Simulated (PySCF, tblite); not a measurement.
# C₂H₆O₂S: deprotonation, part 3 of 4

tblite 0.8.0 and PySCF 2.14.0. Atoms count from 0. Earlier steps stand in the parts before.

## 20. Deprotonation: OPBE/ma-def2-TZVP

This step combines the energies above: geometries from PBE0-D3(BJ)/ma-def2-SVP, zero-point and thermal terms from PBE0-D3(BJ)/ma-def2-SVP.

The job: settings as JSON, then the geometry in Å.

```
{"job": {"kind": "ac", "geom": {"xc": "PBE0", "basis": "ma-def2-SVP", "d3": "d3bj", "grid": 1}, "hess": 1, "level": {"xc": "OPBE", "basis": "ma-def2-TZVP"}}, "charge": 0, "multiplicity": 1}
C      1.291906     0.645048     0.067591
S      0.113246    -0.557165    -0.522545
C     -1.386578    -0.169266     0.362320
O      0.562691    -1.880045    -0.081760
O     -0.121413    -0.297324    -1.945333
H      0.944074     1.654477    -0.186487
H      2.228367     0.422715    -0.461621
H      1.430557     0.520874     1.149217
H     -2.124613    -0.909420     0.024865
H     -1.717551     0.843334     0.098631
H     -1.212184    -0.274986     1.440756
```

Output (the driver's rows laid out field by field):

```text
deprotonation site by site, OPBE/ma-def2-TZVP // PBE0-D3(BJ)/ma-def2-SVP

row 1
  formula                 C2H5O2S
  charge                  -1
  multiplicity            1
  smiles                  C=[S@@](C)(=O)[O-]
  kept                    yes
  pieces                  1
  point_group             Cs
  atom                    0
  element                 C
  electronic              1592.91
  enthalpy                1560.35
  free_energy             1526.64
  share_gas               1.0
```

It took 33 s on 1 thread of Arm Neoverse V2, shared host; peak memory 0.51 GiB.

Energy needed to remove a proton (kJ/mol, gas phase, 298 K for the thermal columns):

```csv
site,product,electronic,enthalpy,free energy
C0,C=[S@@](C)(=O)[O-],1592.9,1560.3,1526.6
```

## 21. Single point (C₂H₆O₂S): PBE0-D3(BJ)/6-31G

Geometry: PBE0-D3(BJ)/ma-def2-SVP.

The job, as its differences from that of step 20:

```diff
@@ -1,2 +1,2 @@
-{"job": {"kind": "ac", "geom": {"xc": "PBE0", "basis": "ma-def2-SVP", "d3": "d3bj", "grid": 1}, "hess": 1, "level": {"xc": "OPBE", "basis": "ma-def2-TZVP"}}, "charge": 0, "multiplicity": 1}
+{"job": {"kind": "sp", "xc": "PBE0", "basis": "6-31G", "d3": "d3bj", "grid": 2}, "charge": 0, "multiplicity": 1}
 C      1.291906     0.645048     0.067591
```

The program printed:

```text
coarse grid: 9688 points
cycle   1  E = -627.4660443830  dE =  1.466e+00  |g| = 1.161e+00  |ddm| = 3.381e+00
cycle   2  E = -626.7208452849  dE =  7.452e-01  |g| = 2.203e+00  |ddm| = 5.408e+00
cycle   3  E = -627.7602575098  dE = -1.039e+00  |g| = 2.425e-01  |ddm| = 4.033e+00
cycle   4  E = -627.7756356616  dE = -1.538e-02  |g| = 6.853e-02  |ddm| = 3.785e-01
cycle   5  E = -627.7768360081  dE = -1.200e-03  |g| = 5.802e-03  |ddm| = 6.509e-02
cycle   6  E = -627.7768451531  dE = -9.145e-06  |g| = 2.240e-03  |ddm| = 1.489e-02
final grid: 88816 points
cycle   7  E = -627.7224365198  dE =  2.007e-06  |g| = 1.023e-02  |ddm| = 2.010e-02
cycle   8  E = -627.7223945787  dE =  4.194e-05  |g| = 1.724e-02  |ddm| = 3.137e-02
cycle   9  E = -627.7224603087  dE = -6.573e-05  |g| = 2.243e-03  |ddm| = 2.222e-02
cycle  10  E = -627.7224613607  dE = -1.052e-06  |g| = 4.403e-04  |ddm| = 2.679e-03
cycle  11  E = -627.7224613998  dE = -3.915e-08  |g| = 7.210e-05  |ddm| = 6.079e-04
cycle  12  E = -627.7224614011  dE = -1.253e-09  |g| = 1.099e-05  |ddm| = 1.163e-04
converged SCF energy = -627.7224614011
```

It took 1.3 s on 1 thread of Arm Neoverse V2, shared host; peak memory 0.41 GiB.

## 22. Single point (C₂H₅O₂S−): PBE0-D3(BJ)/6-31G

Geometry: PBE0-D3(BJ)/ma-def2-SVP.

The job: settings as JSON, then the geometry in Å.

```
{"job": {"kind": "sp", "xc": "PBE0", "basis": "6-31G", "d3": "d3bj", "grid": 2}, "charge": -1, "multiplicity": 1}
C      1.383711     0.405811     0.149703
S      0.167141    -0.602338    -0.387513
C     -1.405280    -0.066656     0.349477
O      0.291398    -1.994155     0.146103
O     -0.108638    -0.440267    -1.848452
H      1.784839     1.044361    -0.640755
H      2.081595    -0.091884     0.827070
H     -2.203157    -0.734603    -0.008404
H     -1.594524     0.969419     0.038331
H     -1.308469    -0.125098     1.441857
```

The program printed:

```text
coarse grid: 9072 points
cycle   1  E = -626.8494269814  dE =  1.397e+00  |g| = 1.201e+00  |ddm| = 3.430e+00
cycle   2  E = -626.3592955709  dE =  4.901e-01  |g| = 1.950e+00  |ddm| = 5.278e+00
cycle   3  E = -627.1517969477  dE = -7.925e-01  |g| = 2.850e-01  |ddm| = 3.806e+00
cycle   4  E = -627.1730984909  dE = -2.130e-02  |g| = 6.244e-02  |ddm| = 5.087e-01
cycle   5  E = -627.1739737290  dE = -8.752e-04  |g| = 2.393e-02  |ddm| = 1.136e-01
cycle   6  E = -627.1741290894  dE = -1.554e-04  |g| = 3.183e-03  |ddm| = 3.449e-02
cycle   7  E = -627.1741322206  dE = -3.131e-06  |g| = 2.870e-04  |ddm| = 8.754e-03
final grid: 83440 points
cycle   8  E = -627.1201921961  dE = -2.073e-06  |g| = 9.119e-03  |ddm| = 2.048e-02
cycle   9  E = -627.1201624173  dE =  2.978e-05  |g| = 1.459e-02  |ddm| = 3.045e-02
cycle  10  E = -627.1202122661  dE = -4.985e-05  |g| = 1.649e-03  |ddm| = 2.074e-02
cycle  11  E = -627.1202128852  dE = -6.191e-07  |g| = 1.103e-04  |ddm| = 2.207e-03
cycle  12  E = -627.1202128891  dE = -3.908e-09  |g| = 3.959e-05  |ddm| = 2.677e-04
converged SCF energy = -627.1202128891
```

Run time: 1.1 s. Hardware: 1 thread of Arm Neoverse V2, shared host; peak memory 0.41 GiB.

## 23. Deprotonation: PBE0-D3(BJ)/6-31G

This step combines the energies above: geometries from PBE0-D3(BJ)/ma-def2-SVP, zero-point and thermal terms from PBE0-D3(BJ)/ma-def2-SVP.

The job: settings as JSON, then the geometry in Å.

```
{"job": {"kind": "ac", "geom": {"xc": "PBE0", "basis": "ma-def2-SVP", "d3": "d3bj", "grid": 1}, "hess": 1, "level": {"xc": "PBE0", "basis": "6-31G", "d3": "d3bj"}}, "charge": 0, "multiplicity": 1}
C      1.291906     0.645048     0.067591
S      0.113246    -0.557165    -0.522545
C     -1.386578    -0.169266     0.362320
O      0.562691    -1.880045    -0.081760
O     -0.121413    -0.297324    -1.945333
H      0.944074     1.654477    -0.186487
H      2.228367     0.422715    -0.461621
H      1.430557     0.520874     1.149217
H     -2.124613    -0.909420     0.024865
H     -1.717551     0.843334     0.098631
H     -1.212184    -0.274986     1.440756
```

Output (the driver's rows laid out field by field):

```text
deprotonation site by site, PBE0-D3(BJ)/6-31G // PBE0-D3(BJ)/ma-def2-SVP

row 1
  formula                 C2H5O2S
  charge                  -1
  multiplicity            1
  smiles                  C=[S@@](C)(=O)[O-]
  kept                    yes
  pieces                  1
  point_group             Cs
  atom                    0
  element                 C
  electronic              1581.2
  enthalpy                1548.64
  free_energy             1514.93
  share_gas               1.0
```

Run time: 2.4 s. Hardware: 1 thread of Arm Neoverse V2, shared host; peak memory 0.41 GiB.

Energy needed to remove a proton (kJ/mol, gas phase, 298 K for the thermal columns):

```csv
site,product,electronic,enthalpy,free energy
C0,C=[S@@](C)(=O)[O-],1581.2,1548.6,1514.9
```

## 24. Single point (C₂H₆O₂S): M06-2X/ma-def2-TZVP

Geometry: PBE0-D3(BJ)/ma-def2-SVP.

The job, as its differences from that of step 23:

```diff
@@ -1,2 +1,2 @@
-{"job": {"kind": "ac", "geom": {"xc": "PBE0", "basis": "ma-def2-SVP", "d3": "d3bj", "grid": 1}, "hess": 1, "level": {"xc": "PBE0", "basis": "6-31G", "d3": "d3bj"}}, "charge": 0, "multiplicity": 1}
+{"job": {"kind": "sp", "xc": "M06-2X", "basis": "ma-def2-TZVP", "grid": 3}, "charge": 0, "multiplicity": 1}
 C      1.291906     0.645048     0.067591
```

The program printed:

```text
coarse grid: 41872 points
cycle   1  E = -628.2212418596  dE =  1.209e+00  |g| = 1.046e+00  |ddm| = 2.449e+00
cycle   2  E = -627.9337508623  dE =  2.875e-01  |g| = 1.684e+00  |ddm| = 1.820e+00
cycle   3  E = -628.4309217713  dE = -4.972e-01  |g| = 7.294e-02  |ddm| = 1.122e+00
cycle   4  E = -628.4318788706  dE = -9.571e-04  |g| = 3.823e-02  |ddm| = 8.287e-02
cycle   5  E = -628.4322248347  dE = -3.460e-04  |g| = 4.594e-03  |ddm| = 2.967e-02
cycle   6  E = -628.4322301069  dE = -5.272e-06  |g| = 1.757e-03  |ddm| = 5.889e-03
final grid: 134128 points
cycle   7  E = -628.4327410232  dE = -7.918e-06  |g| = 1.991e-03  |ddm| = 2.128e-02
cycle   8  E = -628.4327411850  dE = -1.618e-07  |g| = 1.874e-03  |ddm| = 2.984e-03
cycle   9  E = -628.4327417965  dE = -6.115e-07  |g| = 4.737e-04  |ddm| = 1.445e-03
cycle  10  E = -628.4327418337  dE = -3.720e-08  |g| = 1.340e-04  |ddm| = 3.773e-04
cycle  11  E = -628.4327418378  dE = -4.191e-09  |g| = 2.720e-05  |ddm| = 1.595e-04
converged SCF energy = -628.4327418378
```

It took 18 s on 1 thread of Arm Neoverse V2, shared host; peak memory 0.68 GiB.

## 25. Single point (C2H5O2S−): M06-2X/ma-def2-TZVP

Geometry: PBE0-D3(BJ)/ma-def2-SVP.

The job: settings as JSON, then the geometry in Å.

```
{"job": {"kind": "sp", "xc": "M06-2X", "basis": "ma-def2-TZVP", "grid": 3}, "charge": -1, "multiplicity": 1}
C      1.383711     0.405811     0.149703
S      0.167141    -0.602338    -0.387513
C     -1.405280    -0.066656     0.349477
O      0.291398    -1.994155     0.146103
O     -0.108638    -0.440267    -1.848452
H      1.784839     1.044361    -0.640755
H      2.081595    -0.091884     0.827070
H     -2.203157    -0.734603    -0.008404
H     -1.594524     0.969419     0.038331
H     -1.308469    -0.125098     1.441857
```

The program printed:

```text
coarse grid: 39400 points
cycle   1  E = -627.6154740401  dE =  1.099e+00  |g| = 1.054e+00  |ddm| = 2.445e+00
cycle   2  E = -627.4208220192  dE =  1.947e-01  |g| = 1.538e+00  |ddm| = 1.883e+00
cycle   3  E = -627.8323888702  dE = -4.116e-01  |g| = 1.361e-01  |ddm| = 1.196e+00
cycle   4  E = -627.8362950386  dE = -3.906e-03  |g| = 5.065e-02  |ddm| = 1.675e-01
cycle   5  E = -627.8369516067  dE = -6.566e-04  |g| = 9.742e-03  |ddm| = 5.871e-02
cycle   6  E = -627.8369761103  dE = -2.450e-05  |g| = 3.894e-03  |ddm| = 1.300e-02
cycle   7  E = -627.8369805198  dE = -4.410e-06  |g| = 5.485e-04  |ddm| = 5.684e-03
final grid: 124320 points
cycle   8  E = -627.8373885410  dE = -6.910e-06  |g| = 1.331e-03  |ddm| = 1.732e-02
cycle   9  E = -627.8373886930  dE = -1.520e-07  |g| = 1.166e-03  |ddm| = 2.490e-03
cycle  10  E = -627.8373890103  dE = -3.173e-07  |g| = 1.986e-04  |ddm| = 1.139e-03
cycle  11  E = -627.8373890188  dE = -8.520e-09  |g| = 1.397e-04  |ddm| = 3.295e-04
cycle  12  E = -627.8373890228  dE = -4.037e-09  |g| = 3.503e-05  |ddm| = 1.458e-04
converged SCF energy = -627.8373890228
```

Wall time 16 s (1 thread of Arm Neoverse V2, shared host); peak memory 0.66 GiB.

## 26. Deprotonation: M06-2X/ma-def2-TZVP

This step combines the energies above: geometries from PBE0-D3(BJ)/ma-def2-SVP, zero-point and thermal terms from PBE0-D3(BJ)/ma-def2-SVP.

The job: settings as JSON, then the geometry in Å.

```
{"job": {"kind": "ac", "geom": {"xc": "PBE0", "basis": "ma-def2-SVP", "d3": "d3bj", "grid": 1}, "hess": 1, "level": {"xc": "M06-2X", "basis": "ma-def2-TZVP", "grid": 3}}, "charge": 0, "multiplicity": 1}
C      1.291906     0.645048     0.067591
S      0.113246    -0.557165    -0.522545
C     -1.386578    -0.169266     0.362320
O      0.562691    -1.880045    -0.081760
O     -0.121413    -0.297324    -1.945333
H      0.944074     1.654477    -0.186487
H      2.228367     0.422715    -0.461621
H      1.430557     0.520874     1.149217
H     -2.124613    -0.909420     0.024865
H     -1.717551     0.843334     0.098631
H     -1.212184    -0.274986     1.440756
```

Output (the driver's rows laid out field by field):

```text
deprotonation site by site, M06-2X/ma-def2-TZVP // PBE0-D3(BJ)/ma-def2-SVP

row 1
  formula                 C2H5O2S
  charge                  -1
  multiplicity            1
  smiles                  C=[S@@](C)(=O)[O-]
  kept                    yes
  pieces                  1
  point_group             Cs
  atom                    0
  element                 C
  electronic              1563.1
  enthalpy                1530.53
  free_energy             1496.82
  share_gas               1.0
```

Wall time 35 s (1 thread of Arm Neoverse V2, shared host); peak memory 0.66 GiB.

Energy needed to remove a proton (kJ/mol, gas phase, 298 K for the thermal columns):

```csv
site,product,electronic,enthalpy,free energy
C0,C=[S@@](C)(=O)[O-],1563.1,1530.5,1496.8
```

## 27. Single point (C₂H₆O₂S): PBE0-D3(BJ)/6-311+G**

Geometry: PBE0-D3(BJ)/ma-def2-SVP.

The job, as its differences from that of step 26:

```diff
@@ -1,2 +1,2 @@
-{"job": {"kind": "ac", "geom": {"xc": "PBE0", "basis": "ma-def2-SVP", "d3": "d3bj", "grid": 1}, "hess": 1, "level": {"xc": "M06-2X", "basis": "ma-def2-TZVP", "grid": 3}}, "charge": 0, "multiplicity": 1}
+{"job": {"kind": "sp", "xc": "PBE0", "basis": "6-311+G**", "d3": "d3bj", "grid": 2}, "charge": 0, "multiplicity": 1}
 C      1.291906     0.645048     0.067591
```

The program printed:

```text
coarse grid: 9688 points
cycle   1  E = -627.8413166272  dE =  1.123e+00  |g| = 1.162e+00  |ddm| = 3.036e+00
cycle   2  E = -627.1159341400  dE =  7.254e-01  |g| = 2.284e+00  |ddm| = 9.273e+00
cycle   3  E = -628.0778633057  dE = -9.619e-01  |g| = 1.829e-01  |ddm| = 7.933e+00
cycle   4  E = -628.0845887982  dE = -6.725e-03  |g| = 7.655e-02  |ddm| = 3.488e-01
cycle   5  E = -628.0859583562  dE = -1.370e-03  |g| = 7.558e-03  |ddm| = 9.019e-02
cycle   6  E = -628.0859700493  dE = -1.169e-05  |g| = 3.152e-03  |ddm| = 1.829e-02
cycle   7  E = -628.0859721309  dE = -2.082e-06  |g| = 4.813e-04  |ddm| = 6.060e-03
final grid: 88816 points
cycle   8  E = -628.0955734379  dE = -2.482e-05  |g| = 1.083e-02  |ddm| = 3.642e-02
cycle   9  E = -628.0955454909  dE =  2.795e-05  |g| = 1.567e-02  |ddm| = 3.498e-02
cycle  10  E = -628.0955941444  dE = -4.865e-05  |g| = 2.814e-03  |ddm| = 2.878e-02
cycle  11  E = -628.0955954677  dE = -1.323e-06  |g| = 3.218e-04  |ddm| = 4.398e-03
cycle  12  E = -628.0955954899  dE = -2.220e-08  |g| = 1.385e-04  |ddm| = 6.340e-04
cycle  13  E = -628.0955954930  dE = -3.022e-09  |g| = 5.498e-05  |ddm| = 2.365e-04
converged SCF energy = -628.0955954930
```

Run time: 4.6 s. Hardware: 1 thread of Arm Neoverse V2, shared host; peak memory 0.61 GiB.

## 28. Single point (C₂H₅O₂S−): PBE0-D3(BJ)/6-311+G**

Geometry: PBE0-D3(BJ)/ma-def2-SVP.

The job: settings as JSON, then the geometry in Å.

```
{"job": {"kind": "sp", "xc": "PBE0", "basis": "6-311+G**", "d3": "d3bj", "grid": 2}, "charge": -1, "multiplicity": 1}
C      1.383711     0.405811     0.149703
S      0.167141    -0.602338    -0.387513
C     -1.405280    -0.066656     0.349477
O      0.291398    -1.994155     0.146103
O     -0.108638    -0.440267    -1.848452
H      1.784839     1.044361    -0.640755
H      2.081595    -0.091884     0.827070
H     -2.203157    -0.734603    -0.008404
H     -1.594524     0.969419     0.038331
H     -1.308469    -0.125098     1.441857
```

The program printed:

```text
coarse grid: 9072 points
cycle   1  E = -627.2147408123  dE =  1.061e+00  |g| = 1.190e+00  |ddm| = 3.781e+00
cycle   2  E = -626.6234105543  dE =  5.913e-01  |g| = 2.120e+00  |ddm| = 1.835e+01
cycle   3  E = -627.4683029822  dE = -8.449e-01  |g| = 2.663e-01  |ddm| = 1.467e+01
cycle   4  E = -627.4837351302  dE = -1.543e-02  |g| = 8.872e-02  |ddm| = 1.536e+00
cycle   5  E = -627.4856077120  dE = -1.873e-03  |g| = 2.148e-02  |ddm| = 3.719e-01
cycle   6  E = -627.4857216573  dE = -1.139e-04  |g| = 4.616e-03  |ddm| = 6.974e-02
cycle   7  E = -627.4857269694  dE = -5.312e-06  |g| = 4.745e-04  |ddm| = 1.374e-02
final grid: 83440 points
cycle   8  E = -627.4958741595  dE = -2.028e-05  |g| = 1.178e-02  |ddm| = 1.064e-01
cycle   9  E = -627.4958290886  dE =  4.507e-05  |g| = 1.853e-02  |ddm| = 5.586e-02
cycle  10  E = -627.4958994986  dE = -7.041e-05  |g| = 2.676e-03  |ddm| = 4.144e-02
cycle  11  E = -627.4959007301  dE = -1.232e-06  |g| = 3.809e-04  |ddm| = 4.294e-03
cycle  12  E = -627.4959007670  dE = -3.689e-08  |g| = 7.046e-05  |ddm| = 1.969e-03
cycle  13  E = -627.4959007680  dE = -9.970e-10  |g| = 2.878e-05  |ddm| = 5.615e-04
converged SCF energy = -627.4959007680
```

It took 4 s on 1 thread of Arm Neoverse V2, shared host; peak memory 0.57 GiB.

## 29. Deprotonation: PBE0-D3(BJ)/6-311+G**

This step combines the energies above: geometries from PBE0-D3(BJ)/ma-def2-SVP, zero-point and thermal terms from PBE0-D3(BJ)/ma-def2-SVP.

The job: settings as JSON, then the geometry in Å.

```
{"job": {"kind": "ac", "geom": {"xc": "PBE0", "basis": "ma-def2-SVP", "d3": "d3bj", "grid": 1}, "hess": 1, "level": {"xc": "PBE0", "basis": "6-311+G**", "d3": "d3bj"}}, "charge": 0, "multiplicity": 1}
C      1.291906     0.645048     0.067591
S      0.113246    -0.557165    -0.522545
C     -1.386578    -0.169266     0.362320
O      0.562691    -1.880045    -0.081760
O     -0.121413    -0.297324    -1.945333
H      0.944074     1.654477    -0.186487
H      2.228367     0.422715    -0.461621
H      1.430557     0.520874     1.149217
H     -2.124613    -0.909420     0.024865
H     -1.717551     0.843334     0.098631
H     -1.212184    -0.274986     1.440756
```

Output (the driver's rows laid out field by field):

```text
deprotonation site by site, PBE0-D3(BJ)/6-311+G** // PBE0-D3(BJ)/ma-def2-SVP

row 1
  formula                 C2H5O2S
  charge                  -1
  multiplicity            1
  smiles                  C=[S@@](C)(=O)[O-]
  kept                    yes
  pieces                  1
  point_group             Cs
  atom                    0
  element                 C
  electronic              1574.5
  enthalpy                1541.93
  free_energy             1508.22
  share_gas               1.0
```

Wall time 8.6 s (1 thread of Arm Neoverse V2, shared host); peak memory 0.57 GiB.

Energy needed to remove a proton (kJ/mol, gas phase, 298 K for the thermal columns):

```csv
site,product,electronic,enthalpy,free energy
C0,C=[S@@](C)(=O)[O-],1574.5,1541.9,1508.2
```

## 30. Single point (C2H6O2S): PBE0-D3(BJ)/6-31G*

Geometry: PBE0-D3(BJ)/ma-def2-SVP.

The job, as its differences from that of step 29:

```diff
@@ -1,2 +1,2 @@
-{"job": {"kind": "ac", "geom": {"xc": "PBE0", "basis": "ma-def2-SVP", "d3": "d3bj", "grid": 1}, "hess": 1, "level": {"xc": "PBE0", "basis": "6-311+G**", "d3": "d3bj"}}, "charge": 0, "multiplicity": 1}
+{"job": {"kind": "sp", "xc": "PBE0", "basis": "6-31G*", "d3": "d3bj", "grid": 2}, "charge": 0, "multiplicity": 1}
 C      1.291906     0.645048     0.067591
```

The program printed:

```text
coarse grid: 9688 points
cycle   1  E = -627.8138023831  dE =  1.115e+00  |g| = 1.095e+00  |ddm| = 3.254e+00
cycle   2  E = -627.1877843334  dE =  6.260e-01  |g| = 2.103e+00  |ddm| = 3.283e+00
cycle   3  E = -628.0465043585  dE = -8.587e-01  |g| = 1.574e-01  |ddm| = 2.349e+00
cycle   4  E = -628.0519830093  dE = -5.479e-03  |g| = 6.076e-02  |ddm| = 1.970e-01
cycle   5  E = -628.0529002950  dE = -9.173e-04  |g| = 7.864e-03  |ddm| = 5.537e-02
cycle   6  E = -628.0529156231  dE = -1.533e-05  |g| = 1.604e-03  |ddm| = 1.125e-02
cycle   7  E = -628.0529162129  dE = -5.897e-07  |g| = 5.066e-04  |ddm| = 2.325e-03
final grid: 88816 points
cycle   8  E = -627.9980067356  dE = -9.289e-06  |g| = 8.894e-03  |ddm| = 1.897e-02
cycle   9  E = -627.9979902535  dE =  1.648e-05  |g| = 1.247e-02  |ddm| = 2.049e-02
cycle  10  E = -627.9980251610  dE = -3.491e-05  |g| = 2.084e-03  |ddm| = 1.297e-02
cycle  11  E = -627.9980260130  dE = -8.520e-07  |g| = 9.925e-05  |ddm| = 1.791e-03
cycle  12  E = -627.9980260139  dE = -8.581e-10  |g| = 9.175e-05  |ddm| = 1.925e-04
converged SCF energy = -627.9980260139
```

It took 1.8 s on 1 thread of Arm Neoverse V2, shared host; peak memory 0.5 GiB.

## 31. Single point (C₂H₅O₂S−): PBE0-D3(BJ)/6-31G*

Geometry: PBE0-D3(BJ)/ma-def2-SVP.

The job: settings as JSON, then the geometry in Å.

```
{"job": {"kind": "sp", "xc": "PBE0", "basis": "6-31G*", "d3": "d3bj", "grid": 2}, "charge": -1, "multiplicity": 1}
C      1.383711     0.405811     0.149703
S      0.167141    -0.602338    -0.387513
C     -1.405280    -0.066656     0.349477
O      0.291398    -1.994155     0.146103
O     -0.108638    -0.440267    -1.848452
H      1.784839     1.044361    -0.640755
H      2.081595    -0.091884     0.827070
H     -2.203157    -0.734603    -0.008404
H     -1.594524     0.969419     0.038331
H     -1.308469    -0.125098     1.441857
```

The program printed:

```text
coarse grid: 9072 points
cycle   1  E = -627.1735477171  dE =  1.069e+00  |g| = 1.127e+00  |ddm| = 3.270e+00
cycle   2  E = -626.7437141361  dE =  4.298e-01  |g| = 1.873e+00  |ddm| = 3.442e+00
cycle   3  E = -627.4182383922  dE = -6.745e-01  |g| = 2.347e-01  |ddm| = 2.384e+00
cycle   4  E = -627.4316187023  dE = -1.338e-02  |g| = 5.398e-02  |ddm| = 3.194e-01
cycle   5  E = -627.4322416517  dE = -6.229e-04  |g| = 2.254e-02  |ddm| = 8.643e-02
cycle   6  E = -627.4323757586  dE = -1.341e-04  |g| = 2.369e-03  |ddm| = 3.098e-02
cycle   7  E = -627.4323770539  dE = -1.295e-06  |g| = 1.045e-03  |ddm| = 4.463e-03
final grid: 83440 points
cycle   8  E = -627.3779702621  dE = -5.049e-06  |g| = 1.010e-02  |ddm| = 2.061e-02
cycle   9  E = -627.3779432532  dE =  2.701e-05  |g| = 1.486e-02  |ddm| = 2.671e-02
cycle  10  E = -627.3779945178  dE = -5.126e-05  |g| = 2.039e-03  |ddm| = 1.716e-02
cycle  11  E = -627.3779953587  dE = -8.409e-07  |g| = 1.109e-04  |ddm| = 1.873e-03
cycle  12  E = -627.3779953620  dE = -3.267e-09  |g| = 4.920e-05  |ddm| = 2.619e-04
converged SCF energy = -627.3779953620
```

Run time: 1.7 s. Hardware: 1 thread of Arm Neoverse V2, shared host; peak memory 0.48 GiB.

## 32. Deprotonation: PBE0-D3(BJ)/6-31G*

This step combines the energies above: geometries from PBE0-D3(BJ)/ma-def2-SVP, zero-point and thermal terms from PBE0-D3(BJ)/ma-def2-SVP.

The job: settings as JSON, then the geometry in Å.

```
{"job": {"kind": "ac", "geom": {"xc": "PBE0", "basis": "ma-def2-SVP", "d3": "d3bj", "grid": 1}, "hess": 1, "level": {"xc": "PBE0", "basis": "6-31G*", "d3": "d3bj"}}, "charge": 0, "multiplicity": 1}
C      1.291906     0.645048     0.067591
S      0.113246    -0.557165    -0.522545
C     -1.386578    -0.169266     0.362320
O      0.562691    -1.880045    -0.081760
O     -0.121413    -0.297324    -1.945333
H      0.944074     1.654477    -0.186487
H      2.228367     0.422715    -0.461621
H      1.430557     0.520874     1.149217
H     -2.124613    -0.909420     0.024865
H     -1.717551     0.843334     0.098631
H     -1.212184    -0.274986     1.440756
```

Output (the driver's rows laid out field by field):

```text
deprotonation site by site, PBE0-D3(BJ)/6-31G* // PBE0-D3(BJ)/ma-def2-SVP

row 1
  formula                 C2H5O2S
  charge                  -1
  multiplicity            1
  smiles                  C=[S@@](C)(=O)[O-]
  kept                    yes
  pieces                  1
  point_group             Cs
  atom                    0
  element                 C
  electronic              1627.89
  enthalpy                1595.33
  free_energy             1561.62
  share_gas               1.0
```

It took 3.6 s on 1 thread of Arm Neoverse V2, shared host; peak memory 0.48 GiB.

Energy needed to remove a proton (kJ/mol, gas phase, 298 K for the thermal columns):

```csv
site,product,electronic,enthalpy,free energy
C0,C=[S@@](C)(=O)[O-],1627.9,1595.3,1561.6
```

(Part 3 of 4 ends here.)
